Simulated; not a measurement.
**The cluster BeBr2+ (doublet): trial inputs and their diagnosis**

2 inputs were typed for the cluster BeBr2+ (doublet). Each is run as it stands; the log then has to tell whether the result can be used.

Method: the settings change from run to run; program: unnamed code, Gaussian basis.

### 1 The molecule

The structure was relaxed beforehand with PBE0-D4 in a triple-zeta def2 set.

3 atoms, charge 1, spin multiplicity 2.

Atoms are counted from 1 here; the program's logs count them from 0.

Bond lengths: Be1–Br2 1.980 Å, Be1–Br3 1.980 Å. Angles: Br2–Be1–Br3 179.9°.

As a file:

```
Be    0.00067    0.00046    0.00018
Br    0.21913    0.45519   -1.91492
Br   -0.21981   -0.45565    1.91475
```

### 2 Attempt 1

Contents of in.yaml:

```yaml
crystal:
  periodic: [false, false, false]
  atoms:
    - {symbol: Be, position_ang: [0.000673, 0.000458, 0.000177]}
    - {symbol: Br, position_ang: [0.219135, 0.455187, -1.914923]}
    - {symbol: Br, position_ang: [-0.219808, -0.455655, 1.914746]}
basis:
  gaussian: {orbitals: aug-cc-pVDZ}
total_charge: 2
hamiltonian: {xc: {name: PBE}, pseudopotentials: {relativity: scalar}}
outputs: {forces: true}
```

Command:

```
$ dft run in.yaml --threads 4 --pin off --events-out ev --progress --plain --max-ram 3916MiB
```

Log:

```text
Error: YAML parse error: error: line 11 column 1: unknown field `outputs`, expected one of crystal, accuracy, basis, kpoints, hamiltonian, magnetization, projection, total_charge, correlation, batch, efield, external_charges, scf, relax, neb, saddle, md, ramp, phonons, dielectric, real_time, elastic, magnetic_configurations, gw, evaluate, workflow, output, checkpoint, execution
  --> <input>:11:1
   |
 9 | total_charge: 2
10 | hamiltonian: {xc: {name: PBE}, pseudopotentials: {relativity: sca…
11 | outputs: {forces: true}
   | ^ unknown field `outputs`, expected one of crystal, accuracy, basis, kpoints, hamiltonian, magnetization, projection, total_charge, correlation, batch, efield, external_charges, scf, relax, neb, saddle, md, ramp, phonons, dielectric, real_time, elastic, magnetic_configurations, gw, evaluate, workflow, output, checkpoint, execution
```

It took 0.05 s on 4 threads of AMD EPYC 9B45, shared host.

Diagnosis: Refused before any calculation. The input holds a key that doesn't belong there. It also asks for charge 2 and multiplicity 1, another species or state than the molecule above. To mend it, remove the key, or spell it as the input reference has it, and set charge and spin to those of the species named.

### 3 Attempt 2

Contents of in.yaml:

```yaml
crystal:
  periodic: [false, false, false]
  atoms:
    - {symbol: Be, position_ang: [0.000673, 0.000458, 0.000177]}
    - {symbol: Br, position_ang: [0.219135, 0.455187, -1.914923]}
    - {symbol: Br, position_ang: [-0.219808, -0.455655, 1.914746]}
basis:
  gaussian: {orbitals: def2-mTZVPP}
total_charge: 1
magnetization: {spin_polarized: true, initial_magnetization: 1}
hamiltonian: {xc: {name: HF}, dispersion: d2}
scf: {lower_state_search: off}
```

Launched as before.

Log:

```text
Error: YAML parse error: error: line 11 column 43: hamiltonian.dispersion: `d2` is not `none`, `rvv10`, `d3bj`, `d3bjatm`, `d4` or a map `{method: …, s8: …, a1: …, a2_bohr: …}` (numbers without units, a2 in bohr) or `{method: …, functional: …}`
  --> <input>:11:43
   |
 9 | total_charge: 1
10 | magnetization: {spin_polarized: true, initial_magnetization: 1}
11 | hamiltonian: {xc: {name: HF}, dispersion: d2}
   |                                           ^ hamiltonian.dispersion: `d2` is not `none`, `rvv10`, `d3bj`, `d3bjatm`, `d4` or a map `{method: …, s8: …, a1: …, a2_bohr: …}` (numbers without units, a2 in bohr) or `{method: …, functional: …}`
12 | scf: {lower_state_search: off}
   |
```

Run time: 0.05 s. Hardware: 4 threads of AMD EPYC 9B45, shared host.

Diagnosis: The program refused the input. d2 isn't among the dispersion terms that the program offers. To mend it, name d3bj, d3bjatm, d4 or rvv10, or leave the key out.

### 4 How the tries ended

| attempt | level | ended | cause | time |
| --- | --- | --- | --- | --- |
| 1 | PBE/aug-cc-pVDZ | refused | the input holds a key that doesn't belong there | 0.05 s |
| 2 | HF/def2-mTZVPP | refused | d2 isn't among the dispersion terms that the program offers | 0.05 s |

**Reading.** 2 refused. A refusal costs next to no computing time.
